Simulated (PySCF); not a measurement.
**Basis-set dependence of population analyses: `CCC[N+](=O)[O-]`**

C3H7NO2.
Structure used (PBE0-D3(BJ)/def2-SVP), in Å, numbered top down from 1:
```xyz
13
C3H7NO2 angstrom
C     -1.3927    0.2837    0.5606
C     -0.4216   -0.7908    0.0991
C      0.6918   -0.2672   -0.7795
N      1.5979    0.6881   -0.0563
O      1.7921    0.4912    1.1209
O      2.0981    1.5676   -0.7154
H     -2.2115   -0.1541    1.1496
H     -1.8418    0.8168   -0.2925
H     -0.8880    1.0248    1.1988
H     -0.9517   -1.5642   -0.4811
H      0.0288   -1.2979    0.9656
H      0.3360    0.2833   -1.6599
H      1.3596   -1.0733   -1.1201
```

PBE0 throughout (PySCF), one geometry, spherical d and f functions. The structure is a single PBE0-D3(BJ)/def2-SVP conformer in the gas phase; no vibrational or solvent corrections. Atoms taken as equivalent share a column and are averaged. The first 7 of 8 kinds of atom are listed.

Mulliken charges (e):

```tsv
basis	functions	C1	C2	C3	N4	O5/O6	H7/H8/H9	H10/H11
pcSseg-0	68	-0.644	-0.573	-0.191	+0.188	-0.308	+0.243	+0.269
cc-pVDZ	119	-0.093	-0.128	+0.072	+0.220	-0.252	+0.054	+0.057
aug-cc-pVDZ	201	+0.448	+0.508	+1.006	+0.707	-0.691	-0.120	-0.186
cc-pVTZ	278	-0.292	-0.197	-0.103	+0.338	-0.267	+0.105	+0.110
IGLO-III	280	-0.385	-0.150	-0.247	+0.228	-0.197	+0.126	+0.128
pcSseg-2	314	-0.056	-0.076	+0.046	+0.370	-0.318	+0.038	+0.047
```

IAO charges (e):

| basis | functions | C1 | C2 | C3 | N4 | O5/O6 | H7/H8/H9 | H10/H11 |
| --- | --- | --- | --- | --- | --- | --- | --- | --- |
| pcSseg-0 | 68 | -0.428 | -0.278 | -0.211 | +0.488 | -0.346 | +0.149 | +0.160 |
| cc-pVDZ | 119 | -0.416 | -0.255 | -0.205 | +0.566 | -0.378 | +0.143 | +0.150 |
| aug-cc-pVDZ | 201 | -0.427 | -0.260 | -0.208 | +0.581 | -0.391 | +0.147 | +0.154 |
| cc-pVTZ | 278 | -0.431 | -0.263 | -0.209 | +0.582 | -0.389 | +0.148 | +0.154 |
| IGLO-III | 280 | -0.431 | -0.263 | -0.209 | +0.580 | -0.391 | +0.148 | +0.155 |
| pcSseg-2 | 314 | -0.430 | -0.262 | -0.209 | +0.582 | -0.391 | +0.148 | +0.154 |

Hirshfeld charges (e):

```json
{"basis": "pcSseg-0", "functions": "68", "C1": "-0.104", "C2": "-0.052", "C3": "-0.011", "N4": "+0.269", "O5/O6": "-0.200", "H7/H8/H9": "+0.037", "H10/H11": "+0.040"}
{"basis": "cc-pVDZ", "functions": "119", "C1": "-0.111", "C2": "-0.064", "C3": "-0.019", "N4": "+0.256", "O5/O6": "-0.189", "H7/H8/H9": "+0.039", "H10/H11": "+0.043"}
{"basis": "aug-cc-pVDZ", "functions": "201", "C1": "-0.123", "C2": "-0.077", "C3": "-0.027", "N4": "+0.229", "O5/O6": "-0.183", "H7/H8/H9": "+0.045", "H10/H11": "+0.049"}
{"basis": "cc-pVTZ", "functions": "278", "C1": "-0.120", "C2": "-0.072", "C3": "-0.023", "N4": "+0.239", "O5/O6": "-0.186", "H7/H8/H9": "+0.043", "H10/H11": "+0.047"}
{"basis": "IGLO-III", "functions": "280", "C1": "-0.123", "C2": "-0.076", "C3": "-0.026", "N4": "+0.229", "O5/O6": "-0.184", "H7/H8/H9": "+0.045", "H10/H11": "+0.049"}
{"basis": "pcSseg-2", "functions": "314", "C1": "-0.124", "C2": "-0.075", "C3": "-0.025", "N4": "+0.232", "O5/O6": "-0.185", "H7/H8/H9": "+0.045", "H10/H11": "+0.049"}
```

ESP-fitted charges (e):

```json
{"basis": "pcSseg-0", "functions": "68", "C1": "-0.483", "C2": "+0.184", "C3": "-0.372", "N4": "+0.976", "O5/O6": "-0.509", "H7/H8/H9": "+0.130", "H10/H11": "+0.024"}
{"basis": "cc-pVDZ", "functions": "119", "C1": "-0.334", "C2": "+0.166", "C3": "-0.247", "N4": "+0.757", "O5/O6": "-0.420", "H7/H8/H9": "+0.091", "H10/H11": "+0.010"}
{"basis": "aug-cc-pVDZ", "functions": "201", "C1": "-0.339", "C2": "+0.192", "C3": "-0.238", "N4": "+0.720", "O5/O6": "-0.419", "H7/H8/H9": "+0.093", "H10/H11": "+0.004"}
{"basis": "cc-pVTZ", "functions": "278", "C1": "-0.364", "C2": "+0.199", "C3": "-0.271", "N4": "+0.739", "O5/O6": "-0.418", "H7/H8/H9": "+0.099", "H10/H11": "+0.005"}
{"basis": "IGLO-III", "functions": "280", "C1": "-0.346", "C2": "+0.193", "C3": "-0.243", "N4": "+0.722", "O5/O6": "-0.419", "H7/H8/H9": "+0.095", "H10/H11": "+0.005"}
{"basis": "pcSseg-2", "functions": "314", "C1": "-0.360", "C2": "+0.197", "C3": "-0.259", "N4": "+0.767", "O5/O6": "-0.438", "H7/H8/H9": "+0.098", "H10/H11": "+0.006"}
```

Some averages cover members that differ in this geometry, most widely: H7/H8/H9, Mulliken in aug-cc-pVDZ -0.139 to -0.100; O5/O6, ESP-fitted in pcSseg-0 -0.523 to -0.495; H10/H11, ESP-fitted in pcSseg-0 +0.011 to +0.036 e.

Problem. Which scheme is steadiest as the basis changes?

Solution. Largest range over the bases for any column: Hirshfeld 0.04 e, IAO 0.09 e, ESP-fitted 0.26 e, Mulliken 1.25 e. Hirshfeld charges move least and Mulliken charges most, counted in e.

Problem. How much do the charges still move between the two largest bases, IGLO-III and pcSseg-2?

Solution. At most, over all atoms: Mulliken 0.329 e, IAO 0.002 e, Hirshfeld 0.003 e, ESP-fitted 0.045 e.

Problem. What do the same runs give for the total energy, the frontier levels and the dipole moment?

Solution. 
```tsv
basis	energy (Eh)	HOMO (eV)	LUMO (eV)	μ (D)
pcSseg-0	-322.4829	-8.57	-1.87	3.88
cc-pVDZ	-323.3065	-8.26	-1.36	3.46
aug-cc-pVDZ	-323.3336	-8.62	-1.80	3.71
cc-pVTZ	-323.4014	-8.51	-1.60	3.56
IGLO-III	-323.4184	-8.62	-1.77	3.69
pcSseg-2	-323.4126	-8.64	-1.78	3.76
```

The dipole is fixed by the density alone, so its range of 0.42 D shows that the density itself changes with the basis, not only its division among atoms.

Wall time of the runs with 13 atoms in the input: PBE0/pcSseg-0 NMR shielding, 4.9 s; PBE0/cc-pVDZ NMR shielding, 9 s; PBE0/aug-cc-pVDZ NMR shielding, 18 s; PBE0/IGLO-III NMR shielding, 27 s; PBE0/cc-pVTZ NMR shielding, 29 s; PBE0/pcSseg-2 NMR shielding, 37 s. They ran on one thread of AMD EPYC 7B13. This isn't a like-for-like benchmark. The hosts were shared with other jobs.
